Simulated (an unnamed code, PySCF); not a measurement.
System: C6H13N, charge 0, multiplicity 1. SMILES: NC1CCCCC1
Structure (B3LYP-D3(BJ)/def2-TZVP (unnamed code) minimum search):
```
C
H 1 1.1033
N 1 1.4645 2 112.15
H 3 1.0140 1 110.63 2 -59.26
H 3 1.0140 4 107.10 1 -120.65
C 1 1.5276 2 107.49 3 -120.54
H 6 1.0946 1 109.71 2 61.24
H 6 1.0947 7 106.79 1 -116.88
C 1 1.5276 2 107.49 6 -118.91
H 9 1.0946 1 109.71 2 -61.24
H 9 1.0947 10 106.79 1 116.88
C 6 1.5291 7 110.29 8 -119.61
H 12 1.0925 6 110.00 7 59.60
H 12 1.0958 13 106.50 6 118.47
C 9 1.5291 10 110.29 11 119.61
H 15 1.0925 9 110.00 10 -59.60
H 15 1.0958 16 106.50 9 -118.47
C 15 1.5297 16 110.35 17 -118.35
H 18 1.0928 15 110.29 16 60.27
H 18 1.0956 19 106.68 12 -118.37
```


Property: enthalpy of formation at 298 K (from the atomisation energy, B3LYP-D3(BJ)/def2-TZVP harmonic zero-point and thermal terms from PySCF, and the atoms' enthalpies of formation in the G2/97 table; no spin-orbit terms, and no core term in the frozen-core levels), in kcal/mol. Valence correlation only, unless marked. Open shells are spin-unrestricted. No spin-orbit coupling. No relativistic terms. The coupled-cluster limit lacks core correlation, which all-electron functionals hold. CBS marks a two-point X^-3 extrapolation of the correlation energy; Hartree-Fock from the larger set. The bracket is a focal-point correction in the basis named.

```tsv
level	program	enthalpy of formation at 298 K (kcal/mol)
BLYP-D3(BJ)/def2-TZVPD	unnamed code + dftd3	-11.9
BHLYP/def2-TZVPD	unnamed code	35.1
B2PLYP/def2-TZVPD	unnamed code	3.9
MP2/6-31G*	unnamed code	123.9
CCSD/6-31G	unnamed code	246.4
CCSD/cc-pVDZ	unnamed code	130.1
RI-MP2/CBS(aug-cc-pVTZ,aug-cc-pVQZ)+[CCSD(T)-MP2]/aug-cc-pVTZ	unnamed code	-22.3
```
